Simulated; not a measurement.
**Reading a saddle point**

A first-order saddle point of CH$_{10}$Si$_{2}$, singlet, PBE0-D4/def2-TZVP, with one imaginary mode of 1567i cm⁻¹:

```xyz
13
angstrom
Si -0.7352 0.0352 0.3017
H -0.1326 -1.5320 -0.1587
H -2.0235 -0.6440 0.5997
H -1.1552 1.4990 0.2320
Si 1.0318 -0.0648 1.8241
H -0.1743 -0.7725 -1.0242
C -0.3040 0.3193 -1.8031
H 2.2939 -0.0586 1.0314
H 0.9635 -1.3377 2.5891
H 1.0730 1.0834 2.7736
H 0.0626 -0.3473 -2.5955
H 0.3968 1.1461 -1.6917
H -1.2970 0.6740 -2.0783
```

Computed with an electronic-structure code (basis: def2-TZVPP and def2-QZVPP); correlated methods freeze the cores. Extrapolation: Hartree–Fock as exp(−7.88 √X), correlation as X^−2.97.

Problem. Which contacts change along the imaginary mode, and what lies on either side? (A judgement: the text doesn't fix the answer.)

Solution. By the calculation: The step is Si₂H₆ ([SiH3][SiH3]) + CH₄ → CH₈Si₂ ([CH3][SiH2][SiH3]) + H₂, with the molecules in contact on both sides. Shortening one way: Si1–C7, H2–H6; lengthening the same way: Si1–H2, H6–C7.
| pair | one side (Å) | saddle (Å) | other side (Å) |
| --- | --- | --- | --- |
| Si1–C7 | 3.92 | 2.17 | 1.88 |
| H2–H6 | 3.15 | 1.15 | 0.75 |
| Si1–H2 | 1.49 | 1.74 | 3.69 |
| H6–C7 | 1.09 | 1.35 | 3.73 |

Problem. Which side is lower, and how far does the saddle lie above each? (Judge from chemistry; the value comes from the calculation.)

Solution. Computed: The side with Si1–H2, H6–C7 short is lower by 7.43 kcal/mol; the saddle lies 80.40 kcal/mol above it and 72.98 kcal/mol above the other (CCSD(T) at an estimated basis limit (MP2 extrapolated from triple and quadruple zeta, plus CCSD(T) − MP2 in triple zeta); electronic energies).

T1 diagnostic: at most 0.013.

Labels in which every atom is bracketed show which atoms are joined, not bond orders.

For scale, one of the runs: CCSD(T)/def2-TZVPP, 255 basis functions, launched by `dft run in.yaml --threads 4 --pin off --events-out ev --progress --plain --max-ram 9574MiB`. Hardware: 4 CPU threads of an Arm Neoverse V1, shared host. Wall time 90 s; peak host memory 5.3 GiB.
